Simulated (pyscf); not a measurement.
Single points on ωB97X-D3(BJ)/def2-SVP structures (PySCF, gas phase).

Q: For H₃C–Cd–TeH + H₂S → H₃C–Cd–SH + TeH₂, a four-centre exchange (singlet surface; Cd–Te, H–S broken, Cd–S, H–Te formed), PBE/def2-TZVP gives ΔE‡ = 42.1 kJ/mol and ΔE = +34.2 kJ/mol (zero: the separated reactants). In which direction and how far do r²SCAN/def2-TZVP, B3LYP-D3(BJ)/def2-TZVP, ωB97M-D3(BJ)/def2-TZVP move these?

A: r²SCAN: ΔE‡ = 43.2 kJ/mol, ΔE = +35.1 kJ/mol; B3LYP-D3(BJ): ΔE‡ = 52.1 kJ/mol, ΔE = +36.8 kJ/mol; ωB97M-D3(BJ): ΔE‡ = 69.7 kJ/mol, ΔE = +35.2 kJ/mol. PBE's barrier lies under all of them, by 1.1 to 27.6 kJ/mol. Its reaction energy is also the lowest, but lies within 2.6 kJ/mol of all of them. On the reactant side the descent ends in a complex (not fully relaxed), 27.7 kJ/mol under the separated species and 86.0 kJ/mol under the saddle at ωB97X-D3(BJ)/def2-TZVP. On the product side the descent ends in an adduct with a Cd–Te contact (not fully relaxed), 31.6 kJ/mol under the separated species and 40.8 kJ/mol under the saddle at ωB97X-D3(BJ)/def2-TZVP. What is counted as broken (Cd–Te) persists as a longer contact in the product adduct; parting that adduct is a step of its own. At ωB97X-D3(BJ)/def2-TZVP the barrier from the zero used here is 58.4 kJ/mol. This is the saddle that the search found; another between the same sides may lie lower. Elements past Kr carry the def2 core potentials, without spin-orbit coupling.
